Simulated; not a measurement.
A nudged elastic band was laid between two geometries of BH4N + H4Si (11 atoms, charge 0, multiplicity 1).

The calculation used RKS PBE-D4/6-31G*.

```json
{"movable images": "5", "climbing image": "yes", "spring": "5.0 eV/Å²", "optimiser": "quadratic models (default)", "start path": "through a guess of the saddle point", "force threshold": "0.05 eV/Å", "iteration limit": "60", "end points": "relaxed"}
```

First end point:

```xyz
11
Properties=species:S:1:pos:R:3
B -0.206 -0.760 -0.524
H -0.255 -1.597 0.342
N 0.994 -0.066 -0.722
H 1.835 -0.230 -0.170
H 1.117 0.653 -1.433
H -1.148 -0.498 -1.230
Si 0.413 2.649 1.359
H 0.302 3.886 2.200
H 1.453 2.883 0.304
H -0.908 2.366 0.716
H 0.827 1.502 2.228
```

Last end point:

```xyz
11
Properties=species:S:1:pos:R:3
B 0.224 0.591 -0.415
H -0.307 -0.975 2.711
N 1.265 0.267 -1.291
H 1.342 -0.637 -1.758
H 2.024 0.904 -1.529
H -0.619 -0.252 -0.218
Si 0.162 2.420 0.452
H 0.229 2.337 1.954
H 1.308 3.300 0.014
H -1.107 3.161 0.125
H -0.095 -0.327 3.026
```

What changes between the two ends?

Bonds broken: B1–H2, Si7–H11. Bonds formed: B1–Si7, H2–H11. BH4N + H4Si becomes BH6NSi + H2.

Give the energies along the band, and the barrier.

The forces met the threshold. The highest image is number 3 of 0 to 6, 137.4 kJ/mol above the first end and 106.5 kJ/mol above the last; the last end lies 30.9 kJ/mol above the first. Neighbouring images differ by up to 1.2 eV, so the band resolves the path poorly. A vibrational analysis at the climbing image gives one clearly imaginary mode, 637i cm⁻¹: a first-order saddle point. The orbitals stay closed-shell, which can raise the energy where a bond breaks towards radicals; this wasn't checked here.

```tsv
image	path coordinate (Å)	energy (kJ/mol)	B1–H2 (Å)	Si7–H11 (Å)	B1–Si7 (Å)
0	0.00	0.0	1.21	1.50	3.94
1	1.68	3.2	1.21	1.50	3.70
2	3.37	21.1	1.21	1.50	3.00
3	5.05	137.4	1.31	2.04	2.08
4	6.46	48.1	2.36	2.85	2.03
5	7.86	34.2	3.04	3.51	2.03
6	9.26	30.9	3.54	3.77	2.03
```

What is the geometry of the highest image?


```xyz
11
Properties=species:S:1:pos:R:3
B 0.186 0.310 0.082
H -0.219 -0.582 0.951
N 1.583 -0.024 -0.308
H 1.651 -0.894 -0.843
H 2.025 0.704 -0.872
H -0.848 0.258 -0.565
Si 0.036 2.277 0.746
H 0.907 2.666 1.907
H 0.517 3.056 -0.447
H -1.374 2.685 1.059
H -0.040 0.332 1.360
```

The run took 3.5 min on 1 thread of Arm Neoverse V1 (shared host), peak memory 0.13 GiB.
